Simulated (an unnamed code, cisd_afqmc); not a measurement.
Species: HS, charge 0, doublet. HS (SMILES [SH], doublet).
B3LYP-D3(BJ)/def2-TZVP minimum from the unnamed code:
```xyz
2

S      0.0000     0.0000    -0.0793
H      0.0000     0.0000     1.2681
```
Charge 0, spin multiplicity 2.

Atomisation energy term by term, kcal/mol (programs: unnamed code, cisd_afqmc). UHF or UKS for unpaired electrons; spin-orbit terms are left out. Cores are frozen in correlated methods. Rows without X2C or -DK are non-relativistic. AFQMC/CISD: phaseless, guided by CISD from CCSD amplitudes; bars are statistical, one sigma. Outlying blocks are dropped, and bars are widened where a walk drifts. Over all cases where full CI ran beside it in this data, AFQMC minus full CI had a median of +0.1 mEh and passed +0.4 mEh in a tenth of the cases. CBS(X,Y): correlation extrapolated as X^-3, Hartree-Fock from the larger set (Q,5: extrapolated as (X+1)exp(-9√X)). A bracket is a step between two methods taken in the basis named. 'core' is core correlation in cc-pwCVTZ (1s frozen past Ne), 'X2C' scalar relativity in cc-pVTZ-DK, both at CCSD(T). Full CI freezes restricted core orbitals, also for open shells; the composite that ends in it estimates full CI at the basis-set limit. Where a partner has so few electrons that a lower coupled-cluster level is exact, that level stands in.

| term | basis | kcal/mol |
|---|---|---|
| Hartree-Fock | CBS(cc-pV(Q+d)Z,cc-pV(5+d)Z) | 61.11 |
| CCSD correlation | CBS(cc-pV(Q+d)Z,cc-pV(5+d)Z) | 25.27 |
| (T) | CBS(cc-pV(Q+d)Z,cc-pV(5+d)Z) | 1.12 |
| CCSDT(Q) - CCSD(T) | cc-pV(5+d)Z | 0.08 |
| FCI - CCSDT(Q) | cc-pV(D+d)Z | 0.01 |
| core correlation | cc-pwCVTZ | 0.20 |
| scalar relativity | X2C, cc-pVTZ-DK | -0.18 |
| minus zero-point energy | B3LYP-D3(BJ)/def2-TZVP, harmonic | -3.80 |
| sum: D0 |  | 83.8 |

The step beyond CCSD(T) by other levels: FCI in cc-pV(D+d)Z 0.12; CCSDTQ in cc-pV(D+d)Z 0.12; AFQMC/CISD in cc-pV(D+d)Z 0.07 ± 0.09; CCSDT(Q) in cc-pV(D+d)Z 0.12; CCSDTQ in cc-pV(T+d)Z 0.08; AFQMC/CISD in cc-pV(T+d)Z 0.30 ± 0.17; CCSDT(Q) in cc-pV(T+d)Z 0.08; AFQMC/CISD in cc-pV(Q+d)Z 0.26 ± 0.16; CCSDT(Q) in cc-pV(Q+d)Z 0.08 kcal/mol.
